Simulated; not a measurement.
**A rate constant, worked out**

An elementary step of SiNH$_{4}$Cl, closed shell (SiHCl ([SiH][Cl]) + NH₃ → SiNH₄Cl ([NH2][SiH2][Cl]); H–N broken or loosened, Si–H, Si–N formed or tightened). The start structure is the complex of the reactants, bound by 1.13 eV, and the electronic barrier above it is 1.735 eV by CCSD(T) at an estimated basis limit (MP2 extrapolated from triple and quadruple zeta, plus CCSD(T) − MP2 in triple zeta). Computed with an electronic-structure code (basis: def2-TZVPP and def2-QZVPP); correlated methods freeze the cores. Extrapolation: Hartree–Fock as exp(−7.88 √X), correlation as X^−2.97. Harmonic wavenumbers at PBE0-D4/def2-TZVP, in cm⁻¹:

Start: 141, 196, 409, 442, 584, 694, 768, 896, 1255, 1631, 1652, 1996, 3466, 3586, 3599.

Saddle: 1552i, 193, 325, 500, 580, 651, 747, 784, 888, 1216, 1550, 1840, 2165, 3462, 3623.

(1) Work out the transition-state-theory rate constant at 400 K from these numbers alone (harmonic vibrations; rotation, path degeneracy and anharmonicity left out), and the Wigner tunnelling factor. Use 1 cm⁻¹ = 1.2398 × 10⁻⁴ eV and k_B = 8.617 × 10⁻⁵ eV/K.

No T1 diagnostic of these runs exceeds 0.013. The restricted Hartree–Fock reference is unstable towards an unrestricted one at one or more of these structures.

## Answers

(1) Zero-point energies, half the sums: start 21315/2 cm⁻¹ = 1.3214 eV; saddle, real modes only, 18524/2 cm⁻¹ = 1.1483 eV.
Barrier with zero-point energy: 1.735 + 1.1483 − 1.3214 = 1.5619 eV.
k_BT = 0.03447 eV, so the barrier is 45.31 k_BT.
Vibrational partition functions from the zero-point level, ln q = −Σ ln(1 − exp(−hν/k_BT)): start 2.432, saddle 1.671.
k = (k_BT/h) exp(ln q‡ − ln q) exp(−E0/k_BT), with log₁₀(k_BT/h in s⁻¹) = 12.92: log₁₀ k = 12.92 + (-0.761 − 45.31)/2.3026 = -7.09, so k ≈ 8 × 10^(-8) s⁻¹.
Wigner factor: 1 + (hν‡/k_BT)²/24 = 1 + (5.58)²/24 = 2.30, too large for this simple formula to be trusted. A change of 1 kcal/mol (0.043 eV) in the barrier would change k by a factor of 3.5 at this temperature.

Losses and insertions of silylenes and their heavier kin drive the gas-phase chemistry of silicon and germanium vapour deposition.

Labels in which every atom is bracketed show which atoms are joined, not bond orders.

For scale, one of the runs: CCSD(T)/def2-TZVPP, 171 basis functions (an equivalent command: `dft run in.yaml --threads 2`). Time: 23 s of wall clock on 2 CPU threads; the host was shared. Peak host memory: 1.4 GiB.
